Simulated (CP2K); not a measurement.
**PM6 run of C2H4OS (mercaptoacetaldehyde)**

Aim: the energy change on altering one bond length of C2H4OS (mercaptoacetaldehyde) at PM6, from 2 runs. 

Program for the calculation: CP2K 2026.2.

2 further runs of the same task are left out: 2 set aside as unsound or not needed.

## 1. The structure to begin with

C2H4OS: 8 atoms, total charge 0, spin state singlet. As SMILES, `O=CCS`. Geometry: relaxed at GFN2-xTB. This is one conformer, not always the lowest.

Bond lengths: O1–C2 1.197 Å, C2–C3 1.498 Å, C3–S4 1.823 Å, C2–H5 1.106 Å, C3–H6 1.092 Å, C3–H7 1.093 Å, S4–H8 1.334 Å. Angles: O1–C2–C3 125.6°, C2–C3–S4 112.9°, O1–C2–H5 121.9°, C3–C2–H5 112.5°, C2–C3–H6 109.1°, C2–C3–H7 109.1°, S4–C3–H6 108.9°, S4–C3–H7 108.7°, C3–S4–H8 93.6°, H6–C3–H7 108.0°.

## 2. A single-point energy at PM6

Input file run.inp:

```
&GLOBAL
 PROJECT run
 RUN_TYPE ENERGY
 PRINT_LEVEL MEDIUM
&END

&FORCE_EVAL
 METHOD Quickstep
 &DFT
  ! Quickstep
  &QS
   METHOD PM6
   EPS_DEFAULT 1.0E-10
   &SE
    &COULOMB
     CUTOFF [angstrom] 50
     RC_RANGE [angstrom] 0
    &END
    &EXCHANGE
     CUTOFF [angstrom] 50
     RC_RANGE [angstrom] 0
    &END
   &END
  &END
  &POISSON
   PERIODIC NONE
   POISSON_SOLVER ANALYTIC
  &END
  &SCF
   SCF_GUESS ATOMIC
   EPS_SCF 1.0E-07
   MAX_SCF 150
   &DIAGONALIZATION
    ALGORITHM STANDARD
   &END
   &MIXING
    METHOD DIRECT_P_MIXING
    ALPHA 0.4
   &END
  &END
  ! extra output
  &PRINT
   &MOMENTS
    PERIODIC F
    REFERENCE COM
    MAX_MOMENT 1
   &END
   &MO ON
    ENERGIES T
    OCCUPATION_NUMBERS T
    NDIGITS 6
    &EACH
     QS_SCF 0
    &END
    ADD_LAST NUMERIC
   &END
   &HIRSHFELD OFF
   &END
  &END
 &END
 &SUBSYS
  &CELL
   ABC 19 19.4 18.1
   PERIODIC NONE
  &END
  &COORD
   O     -1.452300     0.248520    -0.897960
   C     -0.403170     0.705800    -0.547970
   C      0.601810     0.017050     0.323930
   S      0.075660    -1.654430     0.826980
   H     -0.076320     1.717540    -0.851320
   H      1.550330    -0.056940    -0.212740
   H      0.768500     0.617350     1.221410
   H     -1.064510    -1.594880     0.137680
  &END
  &TOPOLOGY
   &CENTER_COORDINATES
   &END
  &END
 &END
&END
```

Run with:

```sh
$ OMP_NUM_THREADS=1 cp2k.psmp -i run.inp -o run.out
```

The log of the run:

```text
CP2K| version string:                                       CP2K version 2026.2
[...]
 GLOBAL| Method name                                                        CP2K
[...]
 GLOBAL| Run type                                                         ENERGY
[...]
                             - Atoms:                                          8
[...]
                             - Spherical basis functions:                     25
[...]
 Number of electrons:                                                         24
[...]
     1 P_Mix/Diag. 0.40E+00    0.0     0.79246111       -22.6494558245 -2.26E+01
[...]
    24 DIIS/Diag.  0.45E-07    0.0     0.00000005       -28.1099006096 -7.11E-14
  *** SCF run converged in    24 steps ***
  Core-core repulsion energy [eV]:                           1443.61634611197246
  Core Hamiltonian energy [eV]:                             -1229.10542731218288
  Two-electron integral energy [eV]:                        -1958.84042891306717
  Electronic energy [eV]:                                   -2208.52564176871647
  Total energy [eV]:                                         -764.90929565674401
  Atomic reference energy [eV]:                               763.58173616609520
  Heat of formation [kcal/mol]:                               -30.61425155935937
[...]
 SE_DIPOLE| Moment [Debye]         -1.96583897      -2.16317825      -0.00909240
 SE_DIPOLE| Derivative [a.u.]       0.00000000       0.00000000       0.00000000
 ENERGY| Total FORCE_EVAL ( QS ) energy [hartree]            -28.109900609573266
[...]
```

Run time: 0.26 s. Hardware: 1 thread of Arm Neoverse V1, shared host.

## 3. The distorted shape, same level

Input file qs.inp:

```
&GLOBAL
 PROJECT qs
 RUN_TYPE ENERGY
 PRINT_LEVEL MEDIUM
&END GLOBAL

&FORCE_EVAL
 METHOD Quickstep
 &DFT
  # Quickstep
  &QS
   METHOD PM6
   EPS_DEFAULT 1.0E-10
   &SE
    &COULOMB
     CUTOFF [angstrom] 50
     RC_RANGE [angstrom] 0
    &END COULOMB
    &EXCHANGE
     CUTOFF [angstrom] 50
     RC_RANGE [angstrom] 0
    &END EXCHANGE
   &END SE
  &END QS
  # isolated system
  &POISSON
   PERIODIC NONE
   POISSON_SOLVER ANALYTIC
  &END POISSON
  # SCF settings
  &SCF
   SCF_GUESS ATOMIC
   EPS_SCF 1.0E-07
   MAX_SCF 150
   &DIAGONALIZATION
    ALGORITHM STANDARD
   &END DIAGONALIZATION
   &MIXING
    METHOD DIRECT_P_MIXING
    ALPHA 0.4
   &END MIXING
  &END SCF
  &PRINT
   &MOMENTS
    PERIODIC F
    REFERENCE COM
    MAX_MOMENT 1
   &END MOMENTS
   &MO ON
    ENERGIES T
    OCCUPATION_NUMBERS T
    NDIGITS 6
    &EACH
     QS_SCF 0
    &END EACH
    ADD_LAST NUMERIC
   &END MO
   &HIRSHFELD OFF
   &END HIRSHFELD
  &END PRINT
 &END DFT
 &SUBSYS
  &CELL
   ABC 19 19.4 18.3
   PERIODIC NONE
  &END CELL
  &COORD
   O     -1.485633     0.128478    -1.077429
   C     -0.436503     0.585758    -0.727439
   C      0.568477    -0.102992     0.144461
   S      0.042327    -1.774472     0.647511
   H     -0.109653     1.597498    -1.030789
   H      1.516997    -0.176982    -0.392209
   H      0.768500     0.617350     1.221410
   H     -1.097843    -1.714922    -0.041789
  &END COORD
  &TOPOLOGY
   &CENTER_COORDINATES
   &END CENTER_COORDINATES
  &END TOPOLOGY
 &END SUBSYS
&END FORCE_EVAL
```

Run with:

```sh
$ OMP_NUM_THREADS=1 cp2k.psmp -i qs.inp -o qs.out
```

The log of the run:

```text
CP2K| version string:                                       CP2K version 2026.2
[...]
 GLOBAL| Method name                                                        CP2K
[...]
 GLOBAL| Run type                                                         ENERGY
[...]
                             - Atoms:                                          8
[...]
                             - Spherical basis functions:                     25
[...]
 Number of electrons:                                                         24
[...]
     1 P_Mix/Diag. 0.40E+00    0.0     0.79216789       -22.7409816816 -2.27E+01
[...]
    33 DIIS/Diag.  0.89E-07    0.0     0.00000009       -28.0945214677 -2.84E-14
  *** SCF run converged in    33 steps ***
  Core-core repulsion energy [eV]:                           1432.22554894530958
  Core Hamiltonian energy [eV]:                             -1227.54038422319718
  Two-electron integral energy [eV]:                        -1938.35194529210230
  Electronic energy [eV]:                                   -2196.71635686924810
  Total energy [eV]:                                         -764.49080792393886
  Atomic reference energy [eV]:                               763.58173616609520
  Heat of formation [kcal/mol]:                               -20.96369441533191
[...]
 SE_DIPOLE| Moment [Debye]         -2.06827952      -2.38597598      -0.29075634
 SE_DIPOLE| Derivative [a.u.]       0.00000000       0.00000000       0.00000000
 ENERGY| Total FORCE_EVAL ( QS ) energy [hartree]            -28.094521467703409
[...]
```

Wall time 0.28 s (1 thread of Arm Neoverse V1, shared host).

## 4. Results

Level: PM6.

| quantity | value |
| --- | --- |
| first shape: total energy | -28.10990 Eh |
| first shape: dipole moment | 2.92 D |
| first shape: HOMO energy | -9.15 eV |
| first shape: heat of formation | -30.6 kcal/mol |
| distorted shape: total energy | -28.09452 Eh |
| distorted shape: dipole moment | 3.17 D |
| distorted shape: HOMO energy | -9.07 eV |
| distorted shape: heat of formation | -21.0 kcal/mol |
| energy change with the C3–H7 bond stretched from 1.093 to 1.311 Å | 0.418 eV |

In words: With the C3–H7 bond stretched from 1.093 to 1.311 Å the energy rises by 0.42 eV (40.4 kJ/mol). The first shape isn't relaxed at this level, so the change isn't measured from a minimum.
